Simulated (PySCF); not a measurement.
# SiO (SMILES O=[Si]) at B2PLYP/STO-3G

Aim: the energy change on altering one bond length of SiO at B2PLYP/STO-3G, from 2 runs. The job is set up through a Python script.

The calculation is run with PySCF 2.14.0.

32 further runs of the same task are left out: 14 that didn't finish, 18 set aside as unsound or not needed.

### Step 1. The molecule

SiO has 2 atoms, charge 0, and is taken as a singlet. As SMILES, `O=[Si]`. The shape is that of a PBE0-D4/def2-TZVP optimisation.

Bond lengths: O1–Si2 1.509 Å.

### Step 2. The energy at B2PLYP/STO-3G

Input file run.py:

```python
from pyscf import gto, dft, mp

mol = gto.M(
    atom='''
O       -0.640700       0.231500      -0.324000
Si       0.640700      -0.231500       0.324000
''',
    charge=0,
    basis='sto-3g',
    spin=0,
    max_memory=1860,
    verbose=3,
)

mf = dft.RKS(mol, xc='0.53*HF + 0.47*B88, 0.73*LYP')
mf.conv_tol = 1e-10
mf.grids.level = 5
mf.kernel()
if not mf.converged:
    mf = mf.newton().run(mf.mo_coeff, mf.mo_occ)

pt = mp.MP2(mf, frozen=6).run()
e_final = mf.e_tot + 0.27 * pt.e_corr
print('PT2 part  %.8f' % (0.27 * pt.e_corr))
print(f'total energy: {e_final:.8f} hartree')
```

Command:

```bash
OMP_NUM_THREADS=1 python run.py
```

Standard output:

```text
converged SCF energy = -360.014819569758
E(RMP2) = -360.224552071703  E_corr = -0.209732501944969
E(SCS-RMP2) = -360.216290257619  E_corr = -0.201470687860878
PT2 part  -0.05662778
total energy: -360.07144735 hartree
```

Wall time 1.5 s (1 thread of Arm Neoverse V1, shared host); peak memory 0.16 GiB.

### Step 3. The distorted shape

Input file input.py:

```python
from pyscf import gto, dft, mp

system = gto.Mole()
system.atom = '''
O     -4.116540     1.487403    -2.081722
Si     1.210748    -0.437472     0.612271
'''
system.unit = 'bohr'
system.basis = 'sto-3g'
system.verbose = 3
system.spin = 0
system.max_memory = 1860
system.build()

myscf = dft.RKS(system)
myscf.xc = '0.53*HF + 0.47*B88, 0.73*LYP'
myscf.grids.level = 5
myscf.conv_tol = 1e-10
myscf.kernel()
if not myscf.converged:
    myscf = myscf.newton().run(myscf.mo_coeff, myscf.mo_occ)

pt = mp.MP2(myscf, frozen=6).run()
e_tot = myscf.e_tot + 0.27 * pt.e_corr
print('PT2 part  %.8f' % (0.27 * pt.e_corr))
print('E = %.10f Eh' % e_tot)
```

Command:

```bash
OMP_NUM_THREADS=1 python input.py
```

Standard output:

```text
converged SCF energy = -359.601812947114
E(RMP2) = -359.659118562869  E_corr = -0.0573056157550458
E(SCS-RMP2) = -359.670524544351  E_corr = -0.0687115972374873
PT2 part  -0.01547252
E = -359.6172854634 Eh
```

Run time: 2.9 s. Hardware: 1 thread of Arm Neoverse V1, shared host; peak memory 0.16 GiB.

### Step 4. Outcome

Level: B2PLYP/STO-3G, 6 core orbitals frozen.

| quantity | value |
| --- | --- |
| first shape: total energy | -360.07145 Eh |
| first shape: dipole moment (SCF part) | 1.53 D |
| first shape: HOMO energy (SCF part's orbitals) | -5.65 eV |
| first shape: LUMO energy (SCF part's orbitals) | 5.27 eV |
| first shape: HOMO–LUMO gap (SCF part's orbitals) | 10.92 eV |
| distorted shape: total energy | -359.61729 Eh |
| distorted shape: dipole moment (SCF part) | 2.23 D |
| distorted shape: HOMO energy (SCF part's orbitals) | -0.78 eV |
| distorted shape: LUMO energy (SCF part's orbitals) | 3.65 eV |
| distorted shape: HOMO–LUMO gap (SCF part's orbitals) | 4.42 eV |
| energy change with the O1–Si2 bond stretched from 1.509 to 3.319 Å | 12.358 eV |

What this shows: With the O1–Si2 bond stretched from 1.509 to 3.319 Å the energy rises by 12.36 eV (1192 kJ/mol). The first shape isn't relaxed at this level, so the change isn't measured from a minimum. A restricted reference can't describe the breaking bond well at this length. The minimal basis adds a large error of its own.
